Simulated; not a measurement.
Input file for the program: R-wB97M-V/def2-TZVPPD on CH3F (SMILES CF) with ghost functions, monomers drawn apart or pushed together. Files ending in .json are basis or fitting sets from the Basis Set Exchange.

Input:
```yaml
crystal:
  periodic: [false, false, false]
  atoms:
    - {symbol: C, position_ang: [-0.23193803, 0.52333371, 0.46189493]}
    - {symbol: F, position_ang: [1.06119503, 0.13771344, 0.82245860]}
    - {symbol: H, position_ang: [-0.80462488, 0.70245050, 1.37047248]}
    - {symbol: H, position_ang: [-0.16614723, 1.43274568, -0.13618579]}
    - {symbol: H, position_ang: [-0.68070591, -0.28023883, -0.12286077]}
basis:
  gaussian:
    orbitals: def2-TZVPPD.json
    ghost_atoms:
      - {symbol: C, position_ang: [0.65111458, 0.29137653, 3.92412371]}
      - {symbol: F, position_ang: [-0.64259125, 0.67502788, 3.56351339]}
      - {symbol: H, position_ang: [0.58645375, -0.61599969, 4.52548797]}
      - {symbol: H, position_ang: [1.22298143, 0.10944580, 3.01556477]}
      - {symbol: H, position_ang: [1.10003618, 1.09727342, 4.50562954]}
hamiltonian:
  xc: {name: wB97M-V}
scf: {lower_state_search: off}
```

The log:

```
WARN dft: RAYON_NUM_THREADS=2 ignored (pool sized by the plan → 2); use --threads N
Functional definition: wB97M-V
these checks for a lower state are left out or cut short: stability, starts, cluster_reference, orbital_swaps, neighbouring_geometries, increment
integrals: 0.19 GiB planned
1052 factors; their error is unknown
integrals: 0.22 GiB planned
352 factors; integrals over basis functions are off by at most 3.1e-5 eV
mean field: 1.68 GiB planned
mean field evaluation 1: about -3801.6809 eV, gradient 2.5e1 eV
mean field evaluation 2: about -3802.1658 eV, gradient 2.2e1 eV
mean field evaluation 4: about -3802.7770 eV, gradient 1.0e0 eV
mean field evaluation 8: about -3802.7736 eV, gradient 4.4e-1 eV
mean field evaluation 16: about -3802.7739 eV, gradient 4.3e-6 eV
mean field -3802.77385711 eV, -139.7493616361 hartree, gradient 4.3e-6 eV, S^2 0.000000; 0 other end points of the search recorded, 0 dependent functions left out
reference -3802.77390446 eV, -139.7493633762 hartree; 9, 9 occupied and 247, 247 virtual orbitals, 1052 factors
Total energy: -3802.77390446 eV, -139.7493633762 hartree
Checks for a lower state left out: stability, starts, cluster_reference, orbital_swaps, neighbouring_geometries, increment
```

Self-consistency was reached.

Cost: about 7 core-seconds (a rough figure).
